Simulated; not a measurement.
Reaction (formal loss of a carbene): `CC(F)C(F)F` → `F[C]F` + `CCF`

Calculated with an electronic-structure code (gas phase, PBE0-D4/def2-TZVP geometries, no zero-point term in ΔE). CCSD(T)/CBS is the MP2 limit (def2-TZVPP, def2-QZVPP) plus CCSD(T) − MP2 in def2-TZVPP, frozen cores. This one scheme is used for every species. DFT in def2-TZVPP. One conformer a species, not always the lowest.

`CC(F)C(F)F`:

Z-matrix (Å, degrees):
```
C
C 1 1.504
H 1 1.090 2 109.7
H 1 1.091 2 110.0 3 119.5
H 1 1.090 2 110.5 3 -120.3
F 2 1.384 1 110.1 3 60.8
C 2 1.517 1 113.7 3 -179.4
H 2 1.096 1 111.4 3 -58.2
F 7 1.357 2 108.9 1 68.2
F 7 1.352 2 111.1 1 -50.3
H 7 1.094 2 112.1 1 -171.3
```

`F[C]F`:

Cartesian coordinates in Å:
```
F 0.017 1.048 0.159
C -0.479 -0.095 -0.199
F 0.462 -0.953 0.040
```

`CCF`:

Z-matrix (Å, degrees):
```
C
C 1 1.504
H 1 1.092 2 110.8
H 1 1.093 2 109.9 3 119.7
H 1 1.091 2 110.8 3 -120.6
F 2 1.386 1 110.1 3 60.3
H 2 1.094 1 111.6 3 179.4
H 2 1.094 1 111.6 3 -58.8
```

```json
{"species": "`CC(F)C(F)F`", "PBE-D4 energy (Eh)": "-416.60342"}
{"species": "`F[C]F`", "PBE-D4 energy (Eh)": "-237.57570"}
{"species": "`CCF`", "PBE-D4 energy (Eh)": "-178.92867"}
```

(1) Work out ΔE.

Largest T1 diagnostic among the species: 0.017.

Answers

(1) ΔE = (-237.57570) + (-178.92867) − (-416.60342) = 0.09905 Eh = +2.70 eV. CCSD(T)/CBS gives +2.68 eV.

From BLYP to BHLYP (50 % exact exchange), in def2-TZVPP and without D4, ΔE moves by +0.39 eV. At CCSD(T), def2-SVP lies +0.03 eV from the extrapolated value and def2-TZVPP −0.06 eV. Leaving LDA and LC-ωPBE aside and taking each functional with its dispersion term where it has one, the values, not all of them listed here, spread over 0.44 eV, from BLYP-D4 to r2SCAN0-D4. LDA lies +0.62 eV from PBE without D4.

Wall-clock times of runs on species here (3 to 11 atoms): CCSD(T)/def2-SVP single point (3 runs), 0.61 to 12 s each; PBE-D4/def2-TZVPP single point (3 runs), 0.91 to 2.9 s each; PBE0-D4/def2-TZVP relaxation (3 runs), 6.5 to 23 s each; PBE0-D4/def2-TZVP vibrational analysis (3 runs), 4.8 s to 3.2 min each. They ran on 2 to 4 threads of AMD EPYC 7R13 or Arm Neoverse V1 (where recorded). Some hosts were shared, so the times are rough. The program was a development build.
